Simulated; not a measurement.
# Strength of the Al–H bond: AlH(SH)2 → Al(SH)2 + H

Species: AlH(SH)2, singlet; Al(SH)2, doublet; H atom, doublet. 

Shapes, held fixed at every level: PBE0-D4/def2-TZVP. Flexible molecules stand in one conformer, not always the lowest. Programs: an electronic-structure code. The zero-point and thermal change to 298 K, harmonic and unscaled (PBE0-D4/def2-TZVP), is -13.8 kJ/mol.

(1) Estimate ΔH(298 K) of this reaction.

Answers

(1) The highest level, CCSD(T)/CBS estimate, gives ΔH(298 K) = +355.3 kJ/mol; the levels span +335.4 to +360.0. The column of differences is taken from that level and isn't an error. No measured value is set beside it here. Open shells run unrestricted unless RO is named. The CBS estimate extrapolates MP2 from def2-TZVPP and def2-QZVPP and adds CCSD(T) − MP2 in the triple-zeta set, cores frozen. Core time is wall time times threads, on shared x86 and Arm servers, and rough.

| level | kind | ΔH(298 K) (kJ/mol) | less CCSD(T)/CBS estimate | core time (sum over the molecules) |
| --- | --- | --- | --- | --- |
| SPW92/def2-TZVPP | LDA | +360.0 | +4.7 | 7.7 s |
| BHLYP-D4/def2-TZVPP | global hybrid | +347.6 | -7.7 | 16 s |
| r2SCAN0-D4/def2-TZVPP | global hybrid | +335.4 | -19.9 | 28 s |
| wB97M-V/def2-TZVPP | range-separated hybrid | +357.3 | +2.0 | 45 s |
| MP2/def2-TZVPP | perturbation theory | +335.5 | -19.8 | – |
| CCSD(T)/def2-SVP | coupled cluster or CI | +339.0 | -16.3 | 9.3 s |
| CCSD(T)/CBS estimate | coupled cluster or CI | +355.3 | 0.0 | 96 s |

Timing: 20 of the runs behind this (inputs of 5 to 12 atoms) took 1.7 s to 3.5 min of wall time each (median 5.8 s), on 2 to 4 threads of Arm Neoverse V1 or Intel Xeon Platinum 8488C (where recorded), plus one NVIDIA H100 GPU for one of the runs. Some hosts and some GPUs were shared, and the program was a development build.
